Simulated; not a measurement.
A made-up structure of C2H3S2 (charge +1), closed shell:

| atom | x (Å) | y (Å) | z (Å) |
| --- | --- | --- | --- |
| S1 | -1.7432 | 0.8490 | -0.5510 |
| C2 | -0.3168 | 0.3802 | 0.2832 |
| C3 | 0.4715 | -0.6208 | 0.0118 |
| S4 | 1.2980 | -1.9588 | -0.1203 |
| H5 | -1.9842 | 1.9152 | 0.2309 |
| H6 | -2.1870 | 0.1605 | -1.6367 |
| H7 | 2.2685 | -1.5502 | -0.9893 |

It is relaxed with PBE-D4/def2-SVP and then PBE0-D4/def2-TZVP. Atoms count as bonded within 1.22 times the sum of their covalent radii (H–H: 0.88 Å). The end point is not checked to be a true minimum.

(1) Does its bonding change? (Judge from chemistry; the calculation decides.)

Answers

(1) The calculation gives: No: no bond forms or breaks.

Where it ends: The first stage lowers the energy by 1.94 eV in 12 steps. It ends as C₂H₃S₂ ([SH][C][C][SH2]), total charge +1:
```
7
angstrom
S -2.0118 0.7009 -0.1218
C -0.5982 -0.1424 -0.1791
C 0.3869 -0.8494 -0.0976
S 1.6688 -1.8675 0.1112
H -1.6062 2.0006 -0.1641
H -2.4359 0.6949 -1.4163
H 2.4030 -1.3621 -0.9037
```

Labels in which every atom is bracketed show which atoms are joined, not bond orders.

For scale, one of the runs: PBE0-D4/def2-TZVP relaxation, 154 basis functions, launched by `dft run in.yaml --threads 2 --pin off --events-out ev --progress --plain --max-ram 4352MiB`. Hardware: 2 CPU threads of an Arm Neoverse V2, shared host. Wall time about 23 s.
